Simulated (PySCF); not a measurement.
# singlet CF+: levels of theory compared

Wanted: a comparison of 5 runs (B3LYP/6-31G*, CAM-B3LYP/cc-pVTZ, PBE/cc-pVTZ, PBE0/cc-pVTZ, TPSS/cc-pVTZ) of singlet CF+. 

Program for the calculation: PySCF 2.14.0.

4 further runs of the same task are left out: 4 set aside as unsound or not needed. Runs told in other sessions of the task aren't counted.

### Step 1. Starting point

CF+: 2 atoms, total charge +1, spin state singlet. As SMILES of the parent species, `[C]F`. Geometry: relaxed at GFN2-xTB. That shape belongs to the parent species and isn't relaxed for this state.

Bond lengths: C1–F2 1.274 Å.

### Step 2. The energy at B3LYP/6-31G(d) (spherical functions) (run 1)

Input file calc.py:

```python
from pyscf import gto, dft

mol = gto.M(
    atom='C 0.000000 0.000000 0.000000; F 0.000000 0.000000 1.274400',
    basis='6-31g*',
    charge=1,
    verbose=4,
    max_memory=1860,
)

mf = dft.RKS(mol)
mf.xc = 'b3lyp'
mf.conv_tol = 1e-10
mf.grids.level = 5
mf.kernel()
if not mf.converged:
    mf = mf.newton().run(mf.mo_coeff, mf.mo_occ)

etot = mf.e_tot
print('Final energy', etot)
```

Launch:

```bash
$ OMP_NUM_THREADS=1 python calc.py
```

Log:

```text
PySCF version 2.14.0

[INPUT] num. atoms = 2
[INPUT] num. electrons = 14
[INPUT] charge = 1
[INPUT] spin (= nelec alpha-beta = 2S) = 0
[INPUT] symmetry False subgroup None
[INPUT] Mole.unit = angstrom
[INPUT] Symbol           X                Y                Z      unit          X                Y                Z       unit  Magmom
[INPUT]  1 C      0.000000000000   0.000000000000   0.000000000000 AA    0.000000000000   0.000000000000   0.000000000000 Bohr   0.0
[INPUT]  2 F      0.000000000000   0.000000000000   1.274400000000 AA    0.000000000000   0.000000000000   2.408266973146 Bohr   0.0

nuclear repulsion = 22.4227631745763
number of shells = 12
number of NR pGTOs = 54
number of NR cGTOs = 28
basis = 6-31g*
ecp = {}

[... 51 lines left out ...]
converged SCF energy = -137.420029004195
Final energy -137.42002900419507
```

It took 1.9 s on 1 thread of Arm Neoverse V1, shared host; peak memory 0.19 GiB.

### Step 3. The energy at CAM-B3LYP/cc-pVTZ (run 2)

Input file job.py:

```python
from pyscf import gto, dft

mol = gto.M(
    atom='C 0.000000 0.000000 0.000000; F 0.000000 0.000000 1.274400',
    verbose=3,
    spin=0,
    charge=1,
    basis='cc-pvtz',
    max_memory=1860,
)

ks = dft.RKS(mol)
ks.xc = 'cam-b3lyp'
ks.conv_tol = 1e-10
ks.grids.level = 5
ks.kernel()
if not ks.converged:
    ks = ks.newton().run(ks.mo_coeff, ks.mo_occ)

etot = ks.e_tot
print('E(%s) = %.9f' % ('CAM-B3LYP', etot))
```

Launch:

```bash
$ OMP_NUM_THREADS=1 python job.py
```

Log:

```text
converged SCF energy = -137.426733626724
E(CAM-B3LYP) = -137.426733627
```

It took 4.2 s on 1 thread of Arm Neoverse V1, shared host; peak memory 0.28 GiB.

Runs 3 to 4 aren't shown in full; the table further down has their settings and results.

### Step 4. The energy at TPSS/cc-pVTZ (run 5)

Input file start.xyz:

```xyz
2

C      0.000000     0.000000     0.000000
F      0.000000     0.000000     1.274400
```

Input file run.py:

```python
from pyscf import gto, dft

molecule = gto.Mole()
molecule.atom = 'start.xyz'
molecule.max_memory = 1860
molecule.basis = 'cc-pvtz'
molecule.charge = 1
molecule.verbose = 3
molecule.build()

myscf = dft.RKS(molecule)
myscf.xc = 'tpss'
myscf.grids.level = 5
myscf.conv_tol = 1e-10
myscf.kernel()
if not myscf.converged:
    myscf = myscf.newton().run(myscf.mo_coeff, myscf.mo_occ)

e_final = myscf.e_tot
print('E = %.10f Eh' % e_final)
```

Launch:

```bash
$ OMP_NUM_THREADS=1 python run.py
```

Log:

```text
converged SCF energy = -137.493068129135
E = -137.4930681291 Eh
```

Run time: 6.3 s. Hardware: 1 thread of Arm Neoverse V1, shared host; peak memory 0.31 GiB.

### Step 5. Overview of the runs

```
run                               level  energy (Eh)  HOMO energy (eV)  LUMO energy (eV)  HOMO–LUMO gap (eV)  wall time
  1  B3LYP/6-31G* (spherical functions)  -137.420029            -22.06            -13.75                8.31      1.9 s
  2                   CAM-B3LYP/cc-pVTZ  -137.426734            -23.95            -12.10               11.85      4.2 s
  3                         PBE/cc-pVTZ  -137.335887            -20.54            -14.76                5.78      3.3 s
  4                        PBE0/cc-pVTZ  -137.327441            -22.36            -13.40                8.95      3.3 s
  5                        TPSS/cc-pVTZ  -137.493068            -20.82            -14.59                6.23      6.3 s
```

### Step 6. Results

| quantity | value |
| --- | --- |
| run 5: total energy | -137.49307 Eh |
| run 5: HOMO energy | -20.82 eV |
| run 5: LUMO energy | -14.59 eV |
| run 5: HOMO–LUMO gap | 6.23 eV |

The HOMO–LUMO gap runs from 5.78 eV (PBE/cc-pVTZ) to 11.85 eV (CAM-B3LYP/cc-pVTZ). Totals of different functionals can't be ranked against each other. All runs together took 19 s, the longest 6.3 s.
